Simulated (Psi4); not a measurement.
# [BH3]− (SMILES [BH3-]) at UEDF1/6-311+G(d) (DKH3, dipole perturbation λ (added as +λ·μ, a field of −λ) (0.01, 0, 0) a.u.)

What is the electrostatic solvation energy at fixed shape (C-PCM, tetrahydrofuran) of [BH3]− at UEDF1/6-311+G* (DKH3, dipole perturbation λ (added as +λ·μ, a field of −λ) (0.01, 0, 0) a.u.)? 

The results are computed with Psi4 1.11.

6 further runs of the same task are left out: 4 that didn't finish, 2 set aside as unsound or not needed.

## (1) The molecule

[BH3]−: 4 atoms, total charge -1, spin state doublet. As SMILES, `[BH3-]`. The shape is that of a GFN2-xTB optimisation.

Bond lengths: B1–H2 1.254 Å, B1–H3 1.254 Å, B1–H4 1.254 Å. Angles: H2–B1–H3 111.5°, H2–B1–H4 111.5°, H3–B1–H4 111.5°.

## (2) The energy in a field at UEDF1/6-311+G(d) (DKH3, dipole perturbation λ (added as +λ·μ, a field of −λ) (0.01, 0, 0) a.u.)

File calc.py:

```python
import psi4

psi4.set_memory('1600 MB')
psi4.set_num_threads(1)
psi4.core.set_output_file('bh3.out', False)

m = psi4.geometry("""
-1 2
B      0.150430    -0.037330    -0.233800
H      0.917080     0.452560     0.628490
H     -0.279230    -1.161080     0.118390
H     -0.788270     0.745860    -0.513080
symmetry c1
no_reorient
no_com
""")

options = {'basis': '6-311+G*', 'reference': 'uks', 'scf_type': 'pk', 'perturb_h': True, 'perturb_with': 'dipole', 'perturb_dipole': [0.01, 0.0, 0.0], 'relativistic': 'dkh', 'dkh_order': 3}
psi4.set_options(options)

result = psi4.energy("edf1")
print('E =', round(result, 9))
```

Run with:

```console
python calc.py
```

bh3.out (excerpt; [...] marks lines left out):

```text
[...]
  Running in c1 symmetry.
[...]
  Nuclear repulsion =    7.108722252879534
[...]
  Multiplicity = 2
[...]
  Nalpha       = 5
  Nbeta        = 4
[...]
    Number of basis functions: 31
[...]
   @UKS iter   1:   -26.31838133983602   -2.21532e-01   1.89707e-02 ADIIS/DIIS
[...]
   @UKS iter   8:   -26.61172885691751   -5.77262e-09   9.32142e-07 DIIS
[...]
   @S^2 Observed:                7.521502168E-01
[...]
    Orbital Energies [Eh]
    ---------------------
    Alpha Occupied:
       1A     -6.283815     2A     -0.216597     3A     -0.060317
       4A     -0.053871     5A      0.074031
    Alpha Virtual:
       6A      0.129848     7A      0.167074     8A      0.180222
       9A      0.196894    10A      0.295756    11A      0.304553
      12A      0.327368    13A      0.497820    14A      0.498556
      15A      0.544982    16A      0.589896    17A      0.654407
      18A      0.661557    19A      0.737781    20A      0.984551
      21A      0.984853    22A      1.140934    23A      1.323603
      24A      1.324965    25A      1.984519    26A      2.038606
[...]
  @UKS Final Energy:   -26.61172885691751
   => Energetics <=
    Nuclear Repulsion Energy =              7.1087222528795335
    One-Electron Energy =                 -50.5184312399238280
    Two-Electron Energy =                  22.0573304696611743
    DFT Exchange-Correlation Energy =      -5.2593503395343832
    Empirical Dispersion Energy =           0.0000000000000000
    VV10 Nonlocal Energy =                  0.0000000000000000
    Total Energy =                        -26.6117288569175052
[...]
 Multipole Moments:
 ------------------------------------------------------------------------------------
     Multipole            Electronic (a.u.)      Nuclear  (a.u.)        Total (a.u.)
 ------------------------------------------------------------------------------------
 L = 1.  Multiply by 2.5417464519 to convert [e a0] to [Debye]
 Dipole X            :         -2.2267369            1.1371049           -1.0896320
 Dipole Y            :          0.4464277           -0.2821550            0.1642727
 Dipole Z            :          2.6910618           -1.7672719            0.9237899
 Magnitude           :                                                    1.4379399
[...]
```

The script printed:

```text
E = -26.611728857
```

Run time: 2.5 s. Hardware: 1 thread of INTEL XEON PLATINUM 8581C at 2.30GHz (Emerald Rapids), shared host; peak memory 0.29 GiB.

## (3) The energy in a field at UEDF1/6-311+G(d) (DKH3, C-PCM tetrahydrofuran, dipole perturbation λ (added as +λ·μ, a field of −λ) (0.01, 0, 0) a.u.)

File input.inp:

```
memory 1600 MB

molecule molecule1 {
  -1 2
  B      0.28427150    -0.07054348    -0.44181797
  H      1.73303003     0.85521445     1.18767397
  H     -0.52766823    -2.19412321     0.22372468
  H     -1.48961441     1.40947113    -0.96958068
  units au
  symmetry c1
  no_reorient
  no_com
}

set {
  basis 6-311+G*
  reference uks
  scf_type pk
  perturb_h true
  perturb_with dipole
  perturb_dipole [0.01, 0.0, 0.0]
  relativistic dkh
  dkh_order 3
  pcm true
}

pcm = {
  Units = Angstrom
  Medium {
    SolverType = CPCM
    Solvent = THF
  }
  Cavity {
    Type = GePol
    RadiiSet = UFF
    Scaling = False
    Area = 0.4
    Mode = Implicit
  }
}

energy('edf1')
```

Run with:

```console
psi4 -n 1 input.inp input.out
```

input.out (excerpt; [...] marks lines left out):

```text
[...]
  Running in c1 symmetry.
[...]
  Nuclear repulsion =    7.108722257060923
[...]
  Multiplicity = 2
[...]
  Nalpha       = 5
  Nbeta        = 4
[...]
    Number of basis functions: 31
[...]
   @UKS iter   1:   -26.43153161421074   -3.33187e-01   1.85554e-02 ADIIS/DIIS
[...]
   @UKS iter   8:   -26.69848136230691   -3.46288e-09   2.60643e-07 DIIS
[...]
   @S^2 Observed:                7.524250032E-01
[...]
    Orbital Energies [Eh]
    ---------------------
    Alpha Occupied:
       1A     -6.435007     2A     -0.381285     3A     -0.225391
       4A     -0.216641     5A     -0.090354
    Alpha Virtual:
       6A      0.006754     7A      0.051143     8A      0.063927
       9A      0.079524    10A      0.134347    11A      0.144859
      12A      0.176451    13A      0.340193    14A      0.342263
      15A      0.385849    16A      0.426315    17A      0.496937
      18A      0.506918    19A      0.581334    20A      0.817709
      21A      0.818105    22A      0.974252    23A      1.160186
      24A      1.161578    25A      1.823211    26A      1.879641
[...]
  @UKS Final Energy:   -26.69848136230691
   => Energetics <=
    Nuclear Repulsion Energy =              7.1087222570609230
    One-Electron Energy =                 -50.7768262939887549
    Two-Electron Energy =                  22.3609499995224148
    DFT Exchange-Correlation Energy =      -5.2997378271185935
    Empirical Dispersion Energy =           0.0000000000000000
    VV10 Nonlocal Energy =                  0.0000000000000000
    PCM Polarization Energy =              -0.0915894977829055
    Total Energy =                        -26.6984813623069144
[...]
 Multipole Moments:
 ------------------------------------------------------------------------------------
     Multipole            Electronic (a.u.)      Nuclear  (a.u.)        Total (a.u.)
 ------------------------------------------------------------------------------------
 L = 1.  Multiply by 2.5417464519 to convert [e a0] to [Debye]
 Dipole X            :         -1.9332398            1.1371049           -0.7961349
 Dipole Y            :          0.3822938           -0.2821550            0.1001388
 Dipole Z            :          2.3713716           -1.7672719            0.6040998
 Magnitude           :                                                    1.0043879
[...]
```

Wall time 2.7 s (1 thread of INTEL XEON PLATINUM 8581C at 2.30GHz (Emerald Rapids), shared host); peak memory 0.29 GiB.

## (4) Outcome

At UEDF1/6-311+G* (DKH3, dipole perturbation λ (added as +λ·μ, a field of −λ) (0.01, 0, 0) a.u.):

| quantity | value |
| --- | --- |
| gas phase: total energy | -26.61173 Eh |
| gas phase: ⟨S²⟩ | 0.752 |
| C-PCM, tetrahydrofuran: total energy | -26.69848 Eh |
| C-PCM, tetrahydrofuran: solvent term in the energy | -240.5 kJ/mol |
| C-PCM, tetrahydrofuran: ⟨S²⟩ | 0.752 |
| energy change from gas to solvent at fixed shape | -2.361 eV |

What this shows: The solvent model (C-PCM, tetrahydrofuran) lowers the energy by 2.36 eV (−228 kJ/mol) at the same shape. It holds the electrostatic part alone, without cavity or dispersion terms. The HOMO (gas phase) lies at positive energy, 2.01 eV, as semi-local functionals often give for anions; only total energies tell whether the electron is bound.
